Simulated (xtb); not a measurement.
C3H3, charge +1, triplet, at a GFN2-xTB geometry of the parent state (a state made from the parent by changing its charge; the spin is typed, not shown lowest); GFN0-xTB run with xtb.

xtb was given this input:
```
$ xtb mol.xyz --gfn 0 --chrg 1 --uhf 2 --json

# file mol.xyz
6

C      0.00140388    -0.01899720     0.10918779
C      0.01684836    -0.22799011     1.31038999
C     -0.01571971     0.21271738    -1.22260886
H      0.03012627    -0.40766541     2.34308704
H      0.89984787     0.24626573    -1.78481618
H     -0.94516933     0.36701923    -1.74008438
```

Task: Write the output that xtb gives for this input, abridged.

Result: 
```
   ID    Z sym.   atoms
    1    6 C      1-3
    2    1 H      4-6

           -------------------------------------------------
          |                Calculation Setup                |
           -------------------------------------------------

           -------------------------------------------------
          |                 G F N 0 - x T B                 |
           -------------------------------------------------

          ...................................................
          :                      SETUP                      :
          :.................................................:
          :  # basis functions                  18          :
          :  # atomic orbitals                  18          :
          :  # shells                           12          :
          :  # electrons                        14          :
          :  electronic temp.          300.0000000     K    :
          :  accuracy                    1.0000000          :
          :  -> integral cutoff          0.2500000E+02      :
          :  -> integral neglect         0.1000000E-07      :
          ...................................................

         :::::::::::::::::::::::::::::::::::::::::::::::::::::
         ::                     SUMMARY                     ::
         :::::::::::::::::::::::::::::::::::::::::::::::::::::
         :: total energy              -6.056180555304 Eh    ::
         :: gradient norm              0.101795786977 Eh/a0 ::
         :: HOMO-LUMO gap              4.148135023608 eV    ::
         ::.................................................::
         :: H0 energy                 -7.664719653918 Eh    ::
         :: repulsion energy           0.205229018980 Eh    ::
         :: electrostat energy         1.403959674042 Eh    ::
         :: -> Gsolv                   0.000000000000 Eh    ::
         ::    -> Gsasa                0.000000000000 Eh    ::
         ::    -> Gshift               0.000000000000 Eh    ::
         :: dispersion energy         -0.000649594407 Eh    ::
         :: short-range corr.          0.000000000000 Eh    ::
         :: add. restraining           0.000000000000 Eh    ::
         :: total charge               1.000000000000 e     ::
         :::::::::::::::::::::::::::::::::::::::::::::::::::::

           -------------------------------------------------
          |                Property Printout                |
           -------------------------------------------------

    * Orbital Energies and Occupations

         #    Occupation            Energy/Eh            Energy/eV
      -------------------------------------------------------------
         1        2.0000           -0.6544590             -17.8087
         2        2.0000           -0.6303636             -17.1531
         3        2.0000           -0.5857408             -15.9388
         4        2.0000           -0.5450607             -14.8319
         5        2.0000           -0.5278603             -14.3638
         6        2.0000           -0.4796892             -13.0530
         7        1.0000           -0.4490390             -12.2190
         8        1.0000           -0.3693334             -10.0501 (HOMO)
         9                         -0.2168923              -5.9019 (LUMO)
        10                         -0.1644246              -4.4742
        11                         -0.1362224              -3.7068
        12                         -0.1172572              -3.1907
        13                         -0.0934720              -2.5435
        14                          0.0779836               2.1220
        15                          0.2550260               6.9396
        16                          0.3934917              10.7075
        17                          0.4320703              11.7572
        18                          1.3133497              35.7381
      -------------------------------------------------------------
                  HL-Gap            0.1524412 Eh            4.1481 eV
             Fermi-level            0.0000000 Eh            0.0000 eV

     #   Z          covCN         q      C6AA      α(0)
     1   6 C        1.961     0.249    25.767     8.188
     2   6 C        1.910    -0.014    32.014     9.127
     3   6 C        2.834    -0.200    35.085     9.676
     4   1 H        0.928     0.327     0.635     1.246
     5   1 H        0.926     0.319     0.654     1.265
     6   1 H        0.926     0.319     0.654     1.265

 Mol. C6AA /au·bohr⁶  :        363.670807
 Mol. C8AA /au·bohr⁸  :       9597.977184
 Mol. α(0) /au        :         30.766934

Wiberg/Mayer (AO) data.
largest (>0.10) Wiberg bond orders for each atom

 ---------------------------------------------------------------------------
     #   Z sym  total        # sym  WBO       # sym  WBO       # sym  WBO
 ---------------------------------------------------------------------------
     1   6 C    3.642 --     2 C    2.082     3 C    1.475
     2   6 C    3.363 --     1 C    2.082     4 H    0.970     3 C    0.266
     3   6 C    3.599 --     1 C    1.475     5 H    0.923     6 H    0.923
                             2 C    0.266
     4   1 H    0.986 --     2 C    0.970
     5   1 H    0.986 --     3 C    0.923
     6   1 H    0.986 --     3 C    0.923
 ---------------------------------------------------------------------------

Topologies differ in total number of bonds
Writing topology from bond orders to xtbtopo.mol

 dipole moment from electron density (au)
     X       Y       Z
   0.0111  -0.1506   0.8659  total (Debye):    2.234

           -------------------------------------------------
          | TOTAL ENERGY               -6.056180555304 Eh   |
          | GRADIENT NORM               0.101795786977 Eh/α |
          | HOMO-LUMO GAP               4.148135023608 eV   |
           -------------------------------------------------

normal termination of xtb
```
